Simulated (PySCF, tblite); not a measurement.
# C₂HNS: Lewis adducts, NMR shifts

Aim: compute the Lewis adducts, NMR shifts of C₂HNS (`N#CC=S`).

Computed with tblite 0.8.0 and PySCF 2.14.0 and routines of our own; the level stands in each step. Atoms count from 0.

## (1) The system as given

5 atoms, charge 0, multiplicity 1; geometry from: start built from the parent or by distance geometry.

## (2) Geometry optimisation with GFN2-xTB

What the job is given:

```
{"job": {"kind": "relax", "xc": "GFN2-xTB", "basis": "xTB"}, "charge": 0, "multiplicity": 1}
N      2.069700    -0.255800    -0.112400
C      0.886900    -0.040600    -0.075900
C     -0.507000     0.192500     0.039400
S     -1.507200    -1.090000    -0.017800
H     -0.925100     1.199600     0.132400
```

Command:

```console
$ OMP_NUM_THREADS=1 python redox_run.py task.json out
```

One launch serves the whole session: the jobs run in the order shown.

Output:

```text
step      E/eV     max force
  0    -295.51918    5.745
  1    -294.94142   17.843
  2    -295.67661    2.153
  3    -295.69983    0.851
  4    -295.71090    0.514
  5    -295.71396    0.394
  6    -295.71703    0.124
  7    -295.71777    0.117
  8    -295.71860    0.130
  9    -295.71907    0.099
 10    -295.71970    0.091
 11    -295.72018    0.085
 12    -295.72053    0.063
 13    -295.72080    0.067
 14    -295.72114    0.080
 15    -295.72147    0.081
 16    -295.72161    0.041
 17    -295.72164    0.011
 18    -295.72164    0.009
```

Step by step: (the energy doesn't fall at every step)

```
step  energy from step 0 (eV)  largest force (eV/Å)
   0                   0.0000                5.7453
   1                   0.5778               17.8429
   2                  -0.1574                2.1532
   3                  -0.1807                0.8510
   4                  -0.1917                0.5144
   5                  -0.1948                0.3940
   6                  -0.1979                0.1241
   7                  -0.1986                0.1171
   8                  -0.1994                0.1298
   9                  -0.1999                0.0988
  10                  -0.2005                0.0912
  11                  -0.2010                0.0852
  12                  -0.2013                0.0633
  13                  -0.2016                0.0667
  14                  -0.2020                0.0803
  15                  -0.2023                0.0809
  16                  -0.2024                0.0406
  17                  -0.2025                0.0112
  18                  -0.2025                0.0090
```

Distances of close pairs at the start and the end, largest changes first:

```
 bond  before (Å)  after (Å)  change (Å)
N0–C1       1.203      1.148      -0.055
C1–C2       1.418      1.402      -0.016
C2–H4       1.094      1.087      -0.007
C2–S3       1.627      1.624      -0.004
```

The final coordinates are the input of the step that follows.

## (3) Infrared spectrum with GFN2-xTB

What the job is given:

```
{"job": {"kind": "ir", "xc": "GFN2-xTB", "basis": "xTB"}, "charge": 0, "multiplicity": 1}
N      2.020613    -0.204901    -0.121706
C      0.887901    -0.032089    -0.049574
C     -0.499458     0.152825     0.030769
S     -1.544750    -1.088797    -0.017488
H     -0.847061     1.178667     0.123628
```

Output:

```text
mode    cm-1     km/mol
  1     169.7      7.79
  2     340.4      1.59
  3     526.7      2.39
  4     738.8      6.13
  5     928.3      1.41
  6    1106.8      0.71
  7    1248.0      0.74
  8    2334.7     47.77
  9    2969.4      2.16
ZPE 61.983  H(298)-E 75.500  G(298)-E -8.844 kJ/mol  S 282.89 J/(mol K)
```

Which atoms move in the most intense modes:

| cm⁻¹ | km/mol | atoms |
| --- | --- | --- |
| 170 | 7.8 | N0 40 %, S3 27 %, C2 18 %, C1 13 % |
| 340 | 1.6 | C1 58 %, H4 22 %, N0 19 % |
| 527 | 2.4 | C1 68 %, S3 14 %, N0 12 % |
| 739 | 6.1 | H4 51 %, C2 36 %, C1 12 % |
| 928 | 1.4 | C2 54 %, N0 17 %, S3 16 % |
| 1248 | 0.7 | C2 58 %, H4 34 % |
| 2335 | 47.8 | C1 60 %, N0 40 % |
| 2969 | 2.2 | H4 93 % |

## (4) Geometry optimisation at PBE0-D3(BJ)/ma-def2-SVP

What the job is given:

```
{"job": {"xc": "PBE0", "basis": "ma-def2-SVP", "d3": "d3bj", "grid": 1, "kind": "geom"}, "charge": 0, "multiplicity": 1}
N      2.020613    -0.204901    -0.121706
C      0.887901    -0.032089    -0.049574
C     -0.499458     0.152825     0.030769
S     -1.544750    -1.088797    -0.017488
H     -0.847061     1.178667     0.123628
```

Output:

```text
step   0  E = -529.18792260  max force = 0.032320
step   1  E = -529.18903342  max force = 0.004208
step   2  E = -529.18906396  max force = 0.000783
step   3  E = -529.18906618  max force = 0.000150
optimisation converged
```

It took 6 s on 1 thread of Arm Neoverse V1, shared host.

Step by step:

```csv
step,energy from step 0 (eV),largest force component (eV/Å)
0,0.0000,1.6620
1,-0.0302,0.2164
2,-0.0311,0.0403
3,-0.0311,0.0077
```

Distances of close pairs at the start and the end, largest changes first:

```csv
bond,before (Å),after (Å),change (Å)
C1–C2,1.402,1.429,+0.027
C2–H4,1.087,1.101,+0.014
N0–C1,1.148,1.161,+0.012
C2–S3,1.624,1.617,-0.007
```

The end geometry stands in the next job.

```csv
at the end point,value
point group (found at 0.08 Å tolerance),Cs
"rotational constants (GHz, main isotopes)","43.206, 3.185, 2.967"
dipole moment (D),2.56
```

## (5) Harmonic vibrations (C2HNS): PBE0-D3(BJ)/ma-def2-SVP

What the job is given:

```
{"job": {"xc": "PBE0", "basis": "ma-def2-SVP", "d3": "d3bj", "grid": 2, "kind": "hessian"}, "charge": 0, "multiplicity": 1}
N      2.046251    -0.210602    -0.141396
C      0.897936    -0.060915    -0.064506
C     -0.512877     0.141293     0.032179
S     -1.595307    -1.059981     0.028565
H     -0.818421     1.196292     0.113087
```

Output:

```text
coarse grid: 5480 points
cycle   1  E = -529.0918270074  dE =  4.974e-01  |g| = 4.024e-01  |ddm| = 3.095e+00
cycle   2  E = -528.8818388363  dE =  2.100e-01  |g| = 1.032e+00  |ddm| = 1.612e+00
cycle   3  E = -529.1362727266  dE = -2.544e-01  |g| = 4.631e-02  |ddm| = 9.685e-01
cycle   4  E = -529.1361807822  dE =  9.194e-05  |g| = 5.046e-02  |ddm| = 1.722e-01
cycle   5  E = -529.1368934054  dE = -7.126e-04  |g| = 7.339e-03  |ddm| = 7.042e-02
cycle   6  E = -529.1369094658  dE = -1.606e-05  |g| = 9.050e-04  |ddm| = 1.155e-02
cycle   7  E = -529.1369096723  dE = -2.065e-07  |g| = 2.861e-04  |ddm| = 4.382e-03
final grid: 50528 points
cycle   8  E = -529.1890514502  dE =  3.661e-06  |g| = 7.558e-03  |ddm| = 3.361e-02
cycle   9  E = -529.1889923134  dE =  5.914e-05  |g| = 1.558e-02  |ddm| = 2.995e-02
cycle  10  E = -529.1890687802  dE = -7.647e-05  |g| = 5.590e-04  |ddm| = 2.248e-02
cycle  11  E = -529.1890688684  dE = -8.819e-08  |g| = 1.209e-04  |ddm| = 1.754e-03
cycle  12  E = -529.1890688726  dE = -4.219e-09  |g| = 4.566e-05  |ddm| = 2.262e-04
cycle  13  E = -529.1890688728  dE = -1.903e-10  |g| = 3.652e-05  |ddm| = 9.671e-05
cycle  14  E = -529.1890688731  dE = -3.224e-10  |g| = 4.143e-06  |ddm| = 3.695e-05
cycle  15  E = -529.1890688731  dE = -5.002e-12  |g| = 6.538e-07  |ddm| = 9.889e-06
converged SCF energy = -529.1890688731

mode    cm-1
  1     202.8
  2     363.7
  3     541.9
  4     847.4
  5     928.1
  6    1142.9
  7    1352.8
  8    2364.8
  9    3135.9
ZPE 65.080  H(298)-E 78.257  G(298)-E -5.391 kJ/mol  S 280.56 J/(mol K)
```

Run time: 29 s. Hardware: 1 thread of Arm Neoverse V1, shared host; peak memory 1.1 GiB.

Zero-point energy 65.08 kJ/mol (xTB gave 61.98).

## (6) Single point (C₂HNS): wB97X-D3(BJ)/ma-def2-TZVP

Geometry: PBE0-D3(BJ)/ma-def2-SVP.

What the job is given:

```
{"job": {"kind": "sp", "xc": "wB97X", "basis": "ma-def2-TZVP", "d3": "d3bj", "grid": 2}, "charge": 0, "multiplicity": 1}
N      2.046251    -0.210602    -0.141396
C      0.897936    -0.060915    -0.064506
C     -0.512877     0.141293     0.032179
S     -1.595307    -1.059981     0.028565
H     -0.818421     1.196292     0.113087
```

Output:

```text
coarse grid: 5480 points
cycle   1  E = -529.7014024663  dE =  5.792e-01  |g| = 6.303e-01  |ddm| = 1.968e+00
cycle   2  E = -529.5851364164  dE =  1.163e-01  |g| = 1.036e+00  |ddm| = 1.067e+00
cycle   3  E = -529.8153095404  dE = -2.302e-01  |g| = 7.653e-02  |ddm| = 5.665e-01
cycle   4  E = -529.8164114519  dE = -1.102e-03  |g| = 5.482e-02  |ddm| = 1.476e-01
cycle   5  E = -529.8171430198  dE = -7.316e-04  |g| = 1.056e-02  |ddm| = 5.324e-02
cycle   6  E = -529.8171974445  dE = -5.442e-05  |g| = 3.309e-03  |ddm| = 3.361e-02
cycle   7  E = -529.8172075818  dE = -1.014e-05  |g| = 1.096e-03  |ddm| = 1.965e-02
cycle   8  E = -529.8172086156  dE = -1.034e-06  |g| = 2.523e-04  |ddm| = 6.724e-03
final grid: 50528 points
cycle   9  E = -529.8122798465  dE = -1.768e-05  |g| = 2.390e-03  |ddm| = 5.123e-02
cycle  10  E = -529.8122798331  dE =  1.338e-08  |g| = 2.533e-03  |ddm| = 4.157e-03
cycle  11  E = -529.8122812689  dE = -1.436e-06  |g| = 2.729e-04  |ddm| = 1.974e-03
cycle  12  E = -529.8122812791  dE = -1.016e-08  |g| = 2.874e-04  |ddm| = 3.891e-04
cycle  13  E = -529.8122812971  dE = -1.806e-08  |g| = 5.143e-05  |ddm| = 2.059e-04
cycle  14  E = -529.8122812984  dE = -1.295e-09  |g| = 1.842e-05  |ddm| = 1.294e-04
converged SCF energy = -529.8122812984
```

Wall time 4.9 s (1 thread of Arm Neoverse V1, shared host); peak memory 0.55 GiB.

Orbitals, density, ELF and potential are computed afterwards from the orbital file.

Frontier orbitals at wB97X/ma-def2-TZVP, with the share of their density that lies nearest to each atom:

```
orbital  energy (eV)                    lies on
   HOMO       -10.22                    S3 86 %
   LUMO        -1.90  S3 45 %; C2 30 %; N0 13 %
```

ELF in a plane through or near 5 of the atoms.

Ten even steps from '0' (0.00) to '9' (1.00):
```
0000000000000000000000000000
0000000000000000000000000000
0000000000000000000000000000
0000000000000001210000000000
0000000000000079985100000000
0000000000000199999400000000
0000001122200199999300000000
0000134455532289996100000000
0002577777756655862012320000
0015899668415919164478863000
0026899428374932476799985100
0026899648845646821199986200
0014788877763114629759975100
0001366644420027832178752000
0000033322200048998787621000
0000000000000068999864200000
0000000000000047888731000000
0000000000000002444200000000
0000000000000000011000000000
0000000000000000000000000000
```
The map spans 9.3 Å across and 7.6 Å up, centred on the molecule. Atoms in the plane (x, y in Å): N0 (-2.0, -0.3), C1 (-0.9, -0.1), C2 (0.5, 0.2), S3 (1.6, -1.0), H4 (0.8, 1.2).

On the surface of density 0.002 e/bohr³ the electrostatic potential runs from -1.37 V near N0 to 1.91 V near H4.

## (7) Relaxing the molecule with GFN2-xTB

This step treats C₂H₂NS−, `N#CC[S-]`.

What the job is given:

```
{"job": {"kind": "relax", "xc": "GFN2-xTB", "basis": "xTB"}, "charge": -1, "multiplicity": 1}
N      2.062500    -0.216700    -0.146700
C      0.887200    -0.052300    -0.087500
C     -0.495400     0.133700     0.035400
S     -1.597800    -1.045400     0.008000
H     -0.821600     1.192500     0.124400
H     -0.812900    -0.082600    -1.017100
```

Output:

```text
step      E/eV     max force
  0    -314.29808    9.453
  1    -315.33278    5.855
  2    -315.26660   10.929
  3    -315.85107    2.780
  4    -316.04943    2.214
  5    -316.20684    3.228
  6    -316.41882    2.826
  7    -316.52854    1.649
  8    -316.65661    1.259
  9    -316.67948    0.973
 10    -316.69849    0.388
 11    -316.70823    0.453
 12    -316.72270    0.320
 13    -316.72849    0.325
 14    -316.73813    0.325
 15    -316.74802    0.419
 16    -316.75820    0.495
 17    -316.76520    0.309
 18    -316.76861    0.150
 19    -316.77093    0.179
 20    -316.77341    0.164
 21    -316.77516    0.287
 22    -316.77608    0.079
 23    -316.77663    0.088
 24    -316.77713    0.087
 25    -316.77795    0.099
 26    -316.77865    0.094
 27    -316.77903    0.048
 28    -316.77914    0.039
 29    -316.77923    0.031
 30    -316.77933    0.032
 31    -316.77939    0.019
 32    -316.77940    0.007
```

Along the way: (the energy doesn't fall at every step)

```
step  energy from step 0 (eV)  largest force (eV/Å)
   0                   0.0000                9.4525
   1                  -1.0347                5.8554
   2                  -0.9685               10.9287
   3                  -1.5530                2.7804
   4                  -1.7513                2.2138
   5                  -1.9088                3.2279
   6                  -2.1207                2.8265
   7                  -2.2305                1.6494
   8                  -2.3585                1.2588
   9                  -2.3814                0.9731
  10                  -2.4004                0.3884
  11                  -2.4101                0.4533
  12                  -2.4246                0.3200
  13                  -2.4304                0.3247
  14                  -2.4400                0.3254
  15                  -2.4499                0.4187
  16                  -2.4601                0.4948
  17                  -2.4671                0.3094
  18                  -2.4705                0.1504
  19                  -2.4728                0.1792
  20                  -2.4753                0.1638
  21                  -2.4771                0.2868
  22                  -2.4780                0.0788
  23                  -2.4785                0.0883
  24                  -2.4790                0.0867
  25                  -2.4799                0.0992
  26                  -2.4806                0.0938
  27                  -2.4809                0.0482
  28                  -2.4811                0.0390
  29                  -2.4811                0.0307
  30                  -2.4812                0.0323
  31                  -2.4813                0.0190
  32                  -2.4813                0.0075
```

Close pairs (by a distance rule), those that changed most:

| bond | before (Å) | after (Å) | change (Å) |
| --- | --- | --- | --- |
| S3–H5 | 1.611 | 2.432 | +0.822 |
| C2–S3 | 1.614 | 1.829 | +0.215 |
| N0–C1 | 1.188 | 1.152 | -0.036 |
| C1–C2 | 1.400 | 1.425 | +0.025 |
| C2–H5 | 1.120 | 1.098 | -0.022 |
| C2–H4 | 1.111 | 1.098 | -0.013 |

The next job starts from the end point, and lists it.

## (8) Infrared spectrum with GFN2-xTB

What the job is given:

```
{"job": {"kind": "ir", "xc": "GFN2-xTB", "basis": "xTB"}, "charge": -1, "multiplicity": 1}
N      1.953388    -0.348633     0.071537
C      0.849003    -0.076460    -0.111509
C     -0.538216     0.189377    -0.301005
S     -1.446442    -1.230016     0.410964
H     -0.826286     1.113894     0.217234
H     -0.769550     0.281057    -1.370747
```

Output:

```text
mode    cm-1     km/mol
  1     141.9     13.94
  2     359.0      5.81
  3     468.7     18.61
  4     687.1     11.43
  5     817.2      2.83
  6     994.5      0.36
  7    1077.1      0.19
  8    1147.6     12.67
  9    1410.8      3.30
 10    2348.2    466.18
 11    2832.8     53.43
 12    2857.2     63.72
ZPE 90.570  H(298)-E 104.534  G(298)-E 18.667 kJ/mol  S 288.00 J/(mol K)
```

The strongest bands and the atoms that carry them (share of the mass-weighted mode):

| cm⁻¹ | km/mol | atoms |
| --- | --- | --- |
| 142 | 13.9 | N0 40 %, S3 36 %, C2 14 % |
| 359 | 5.8 | C1 54 %, N0 20 %, H4 13 %, H5 13 % |
| 469 | 18.6 | C1 75 %, N0 14 % |
| 687 | 11.4 | C2 65 %, S3 26 % |
| 1148 | 12.7 | H4 40 %, H5 40 %, C2 19 % |
| 2348 | 466.2 | C1 61 %, N0 38 % |
| 2833 | 53.4 | H4 46 %, H5 45 % |
| 2857 | 63.7 | H5 49 %, H4 48 % |

(Part 1 of 3 ends here.)
